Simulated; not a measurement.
How the formation enthalpy of 4H SiC moves with the method

No measured value is used here.

```csv
level (code),value (eV/atom)
LDA,-0.286
PBE,-0.204
PBEsol,-0.263
RPBE,-0.161
PBE-D3(BJ),-0.277
PBE-D4,-0.287
PBEsol-D3(BJ),-0.316
rVV10,-0.189
r²SCAN,-0.300
r²SCAN-D4,-0.326
r²SCAN+rVV10,-0.323
HSE06,-0.279
```

Each level is taken at its own relaxed cell. Cutoffs and k meshes differ between the levels. The program's density-functional and Hartree–Fock values are scalar-relativistic unless marked +SOC, with PAW data made under PBE.

The program is an electronic-structure code.
